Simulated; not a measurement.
Input file for the program: R-PBE0/def2-TZVPPD on CH2O (SMILES C=O) with ghost functions, monomers drawn apart or pushed together. Files ending in .json are basis or fitting sets from the Basis Set Exchange.

Input:
```yaml
crystal:
  periodic: [false, false, false]
  atoms:
    - {symbol: C, position_ang: [-0.34760727, -0.05236463, 5.37481239]}
    - {symbol: O, position_ang: [-0.43020017, -1.24901332, 5.31369992]}
    - {symbol: H, position_ang: [-1.24118383, 0.59538683, 5.43833255]}
    - {symbol: H, position_ang: [0.62688306, 0.46963443, 5.37509971]}
basis:
  gaussian:
    orbitals: def2-TZVPPD.json
    ghost_atoms:
      - {symbol: C, position_ang: [-0.54141864, -0.18690799, -0.15051109]}
      - {symbol: F, position_ang: [-0.44071388, 1.03880306, 0.51341912]}
      - {symbol: H, position_ang: [-0.57961257, -0.98034120, 0.59481929]}
      - {symbol: H, position_ang: [-1.45219744, -0.17877317, -0.74912557]}
      - {symbol: H, position_ang: [0.33353868, -0.30306221, -0.79000988]}
hamiltonian:
  xc: {name: PBE0}
scf: {lower_state_search: off}
```

The log:

```
WARN dft: RAYON_NUM_THREADS=1 ignored (pool sized by the plan → 1); use --threads N
Functional definition: PBE0
these checks for a lower state are left out or cut short: stability, starts, cluster_reference, orbital_swaps, neighbouring_geometries, increment
integrals: 0.10 GiB planned
980 factors; their error is unknown
mean field: 0.97 GiB planned
mean field evaluation 1: about -3110.7236 eV, gradient 4.0e1 eV
mean field evaluation 2: about -3105.0219 eV, gradient 6.9e1 eV
mean field evaluation 4: about -3113.5197 eV, gradient 2.0e0 eV
mean field evaluation 8: about -3113.5293 eV, gradient 5.1e-2 eV
mean field -3113.52932713 eV, -114.4200923460 hartree, gradient 2.3e-6 eV, S^2 0.000000; 0 other end points of the search recorded, 0 dependent functions left out
reference -3113.52935667 eV, -114.4200934316 hartree; 8, 8 occupied and 231, 231 virtual orbitals, 980 factors
Total energy: -3113.52935667 eV, -114.4200934316 hartree
Checks for a lower state left out: stability, starts, cluster_reference, orbital_swaps, neighbouring_geometries, increment
```

Self-consistency was reached.

Cost: roughly 1.4 core-seconds.
